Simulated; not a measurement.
Basis-set extrapolation for C4H6O2 (`CC(=O)CC=O`) (PBE0-D4/def2-TZVP geometry, frozen core). Multiplicity 1, RHF reference.

```json
{"": "HF", "def2-TZVPP": "-304.805610", "def2-QZVPP": "-304.819503"}
{"": "MP2 correlation", "def2-TZVPP": "-1.108501", "def2-QZVPP": "-1.187124"}
{"": "CCSD(T) correlation", "def2-TZVPP": "-1.187893", "def2-QZVPP": "not run"}
```

Energies in hartree. Use E(X) = E(∞) + A·exp(−7.88·√X) for Hartree–Fock and E(X) = E(∞) + B·X^(−2.97) for correlation, with X = 3 and 4, and add CCSD(T) minus MP2 of the smaller set to the MP2 limit.

**Question.** What is the CCSD(T) energy at the basis-set limit?

**Answer.** HF limit: -304.819503 + (-0.013893) × 0.13774 = -304.82142. MP2 limit: -1.187124 + (-0.078623) × 0.74074 = -1.24536. Higher-order term: -1.187893 − (-1.108501) = -0.07939. Total: -306.14617 hartree, 95.8 kcal/mol below CCSD(T)/def2-TZVPP.

Wall-clock times of runs on this molecule (12 atoms): PBE0-D4/def2-TZVPP single point, 1.9 s; PBE0-D4/def2-TZVP vibrational analysis, 1.9 min. They ran on 4 threads of Intel Xeon 6975P-C. The hosts were shared, and the program was a development build.
